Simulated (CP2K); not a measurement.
# C3O2 (carbon suboxide) at PM3

Aim: the energy change on altering one bond length of C3O2 (carbon suboxide) at PM3, from 2 runs. 

The results are computed with CP2K 2026.2.

7 further runs of the same task are left out: 6 that didn't finish, 1 set aside as unsound or not needed.

**1. The molecule**

C3O2 has 5 atoms, charge 0, and is taken as a singlet. As SMILES, `O=C=C=C=O`. Geometry: relaxed at PBE0-D4/def2-TZVP.

Bond lengths: O1–C2 1.155 Å, C2–C3 1.272 Å, C3–C4 1.272 Å, C4–O5 1.155 Å. Angles: O1–C2–C3 180.0°, C2–C3–C4 179.9°, C3–C4–O5 180.0°.

**2. A single-point energy at PM3**

File molecule.xyz:

```xyz
5

O      0.309400    -2.066800     1.252900
C      0.166300    -1.090000     0.652600
C      0.008600    -0.014800    -0.008100
C     -0.146600     1.060500    -0.669200
O     -0.287900     2.037500    -1.269700
```

File mol.inp:

```
&global
  project_name mol
  run_type ENERGY
  print_level MEDIUM
&end global

&force_eval
  method QS
  &dft
    &qs
      method PM3
      eps_default 1.0E-10
      &se
        &coulomb
          cutoff [angstrom] 50
          rc_range [angstrom] 0
        &end coulomb
        &exchange
          cutoff [angstrom] 50
          rc_range [angstrom] 0
        &end exchange
      &end se
    &end qs
    &poisson
      periodic NONE
      poisson_solver ANALYTIC
    &end poisson
    &scf
      scf_guess ATOMIC
      eps_scf 1.0E-07
      max_scf 30
      &ot
        minimizer DIIS
        preconditioner FULL_ALL
      &end ot
      &outer_scf
        eps_scf 1.0E-07
        max_scf 10
      &end outer_scf
    &end scf
    &print
      &moments
        periodic F
        reference COM
        max_moment 1
      &end moments
      &mo_cubes
        nlumo 1
        nhomo -1
        write_cube F
      &end mo_cubes
      &hirshfeld OFF
      &end hirshfeld
    &end print
  &end dft
  &subsys
    &cell
      abc 10.6 14.1 12.5
      periodic NONE
    &end cell
    &topology
      coord_file_name molecule.xyz
      coord_file_format XYZ
      &center_coordinates
      &end center_coordinates
    &end topology
  &end subsys
&end force_eval
```

Command:

```bash
OMP_NUM_THREADS=1 cp2k.psmp mol.inp > mol.out
```

What it wrote:

```text
CP2K| version string:                                       CP2K version 2026.2
[...]
 GLOBAL| Method name                                                        CP2K
[...]
 GLOBAL| Run type                                                         ENERGY
[...]
                             - Atoms:                                          5
[...]
                             - Spherical basis functions:                     20
[...]
 Number of electrons:                                                         24
[...]
     1 OT DIIS     0.15E+00    0.0     0.50382353       -29.1367218047 -2.91E+01
[...]
    16 OT DIIS     0.15E+00    0.0     0.00000007       -34.5732034257 -4.55E-13
  *** SCF run converged in    16 steps ***
  Core-core repulsion energy [eV]:                           1363.80192769352379
  Core Hamiltonian energy [eV]:                             -1513.76649954485447
  Two-electron integral energy [eV]:                        -1581.64027543357497
  Electronic energy [eV]:                                   -2304.58663726164195
  Total energy [eV]:                                         -940.78470956811839
  Atomic reference energy [eV]:                               939.77108251854520
  Heat of formation [kcal/mol]:                               -23.37479691236905
[...]
 SE_DIPOLE| Moment [Debye]         -0.00395282       0.00063903       0.00043077
 SE_DIPOLE| Derivative [a.u.]       0.00000000       0.00000000       0.00000000
 *** WARNING in qs_scf_post_se.F:140 :: Printing of MO cube files not ***
 *** implemented for Semi-Empirical method.                           ***
 ENERGY| Total FORCE_EVAL ( QS ) energy [hartree]            -34.573203425721630
[...]
```

Wall time 0.86 s (1 thread of Arm Neoverse N1, shared host); peak memory 0.21 GiB.

**3. The distorted shape at the same level**

molecule.xyz: that of step 2 with these lines changed.

```diff
@@ -2,3 +2,3 @@
 
-O      0.309400    -2.066800     1.252900
+O      0.423875    -2.848205     1.733119
 C      0.166300    -1.090000     0.652600
```

File run.inp:

```
&FORCE_EVAL
   METHOD Quickstep
   &DFT
      CHARGE 0
      MULTIPLICITY 1
      # Quickstep
      &QS
         METHOD PM3
         EPS_DEFAULT 1.0E-10
         &SE
            &COULOMB
               CUTOFF [angstrom] 50
               RC_RANGE [angstrom] 0
            &END COULOMB
            &EXCHANGE
               CUTOFF [angstrom] 50
               RC_RANGE [angstrom] 0
            &END EXCHANGE
         &END SE
      &END QS
      # cluster boundary conditions
      &POISSON
         PERIODIC NONE
         POISSON_SOLVER ANALYTIC
      &END POISSON
      &SCF
         SCF_GUESS ATOMIC
         EPS_SCF 1.0E-07
         MAX_SCF 30
         &OT ON
            MINIMIZER DIIS
            PRECONDITIONER FULL_ALL
         &END OT
         &OUTER_SCF
            EPS_SCF 1.0E-07
            MAX_SCF 10
         &END OUTER_SCF
      &END SCF
      &PRINT
         &MOMENTS
            PERIODIC F
            REFERENCE COM
            MAX_MOMENT 1
         &END MOMENTS
         &MO_CUBES
            NLUMO 1
            NHOMO -1
            WRITE_CUBE F
         &END MO_CUBES
         &HIRSHFELD OFF
         &END HIRSHFELD
      &END PRINT
   &END DFT
   &SUBSYS
      &CELL
         ABC [angstrom] 10.7 14.9 13
         PERIODIC NONE
      &END CELL
      &TOPOLOGY
         COORD_FILE_NAME molecule.xyz
         COORD_FILE_FORMAT XYZ
         &CENTER_COORDINATES
         &END CENTER_COORDINATES
      &END TOPOLOGY
   &END SUBSYS
&END FORCE_EVAL
&GLOBAL
   PROJECT run
   RUN_TYPE ENERGY
   PRINT_LEVEL MEDIUM
&END GLOBAL
```

Command:

```bash
OMP_NUM_THREADS=1 cp2k.psmp -i run.inp > run.out 2>&1
```

What it wrote:

```text
CP2K| version string:                                       CP2K version 2026.2
[...]
 GLOBAL| Method name                                                        CP2K
[...]
 GLOBAL| Run type                                                         ENERGY
[...]
                             - Atoms:                                          5
[...]
                             - Spherical basis functions:                     20
[...]
 Number of electrons:                                                         24
[...]
     1 OT DIIS     0.15E+00    0.0     0.41389603       -29.6112434530 -2.96E+01
[...]
    26 OT DIIS     0.15E+00    0.0     0.00000010       -34.2846948356 -6.47E-13
  *** SCF run converged in    26 steps ***
  Core-core repulsion energy [eV]:                           1213.56078628917453
  Core Hamiltonian energy [eV]:                             -1493.07950036212651
  Two-electron integral energy [eV]:                        -1306.83055500910541
  Electronic energy [eV]:                                   -2146.49477786667921
  Total energy [eV]:                                         -932.93399157750480
  Atomic reference energy [eV]:                               939.77108251854520
  Heat of formation [kcal/mol]:                               157.66707516883920
[...]
 SE_DIPOLE| Moment [Debye]          0.63748252      -4.38672430       2.69668322
 SE_DIPOLE| Derivative [a.u.]       0.00000000       0.00000000       0.00000000
 *** WARNING in qs_scf_post_se.F:140 :: Printing of MO cube files not ***
 *** implemented for Semi-Empirical method.                           ***
 ENERGY| Total FORCE_EVAL ( QS ) energy [hartree]            -34.284694835640423
[...]
```

Run time: 0.93 s. Hardware: 1 thread of Arm Neoverse N1, shared host; peak memory 0.21 GiB.

**4. Results**

Level: PM3.

| quantity | value |
| --- | --- |
| first shape: total energy | -34.57320 Eh |
| first shape: dipole moment | 0.00 D |
| first shape: heat of formation | -23.4 kcal/mol |
| distorted shape: total energy | -34.28469 Eh |
| distorted shape: dipole moment | 5.19 D |
| distorted shape: heat of formation | 157.7 kcal/mol |
| energy change with the O1–C2 bond stretched from 1.155 to 2.080 Å | 7.851 eV |

**Reading.** One bond (distorted shape) is far stretched, which a spin-restricted single reference describes badly. With the O1–C2 bond stretched from 1.155 to 2.080 Å the energy rises by 7.85 eV (181 kcal/mol). The first shape isn't relaxed at this level, so the change isn't measured from a minimum. A restricted reference can't describe the breaking bond well at this length.
